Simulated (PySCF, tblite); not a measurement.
Isomers of C4H5S (doublet state), one GFN2-xTB conformer each. Single-point energies are computed at B3LYP/pcH-1 (PySCF, gas phase, no added dispersion term), electronic only. GFN2-xTB treats the open shell by occupation alone, and not every SCF solution was tested for stability.

```json
{"SMILES": "CC#C[CH]S", "GFN2-xTB relative energy (kJ/mol)": "0.0"}
{"SMILES": "C/[C]=C\\C=S", "GFN2-xTB relative energy (kJ/mol)": "56.1"}
```

Conformers: `[CH3:1][C:2]#[C:3][CH:4][SH:5]` (doublet state) with C3–C4–S5–H 0°; `[CH3:1]/[C:2]=[CH:3]\[CH:4]=[S:5]` (doublet state) with C2–C3–C4–S5 18°.

Task: What does B3LYP/pcH-1 give for the same structures?

Result: 
| SMILES | B3LYP/pcH-1 E (Eh) | B3LYP/pcH-1 (kJ/mol) | GFN2-xTB (kJ/mol) | point group |
| --- | --- | --- | --- | --- |
| CC#C[CH]S | -553.54506 | 0.0 | 0.0 | near Cs |
| C/[C]=C\C=S | -553.52336 | 57.0 | 56.1 | – |

Both levels put the same isomer lowest. As drawn, the lower has an S–H bond, which the higher lacks.

Task: What happens when harmonic zero-point energies from GFN2-xTB frequencies are added?

Result: 
| SMILES | ZPE (kJ/mol) | electronic (kJ/mol) | with ZPE (kJ/mol) |
| --- | --- | --- | --- |
| CC#C[CH]S | 179.9 | 0.0 | 0.0 |
| C/[C]=C\C=S | 187.2 | 57.0 | 64.2 |

The zero-point energies span 7.3 kJ/mol. The order is unchanged.

Wall times with 10 atoms in the input: PySCF (2 runs), 24 to 28 s each. They ran on one thread of Arm Neoverse V1. Each time covers all that its run computed. The hosts were shared with other jobs.
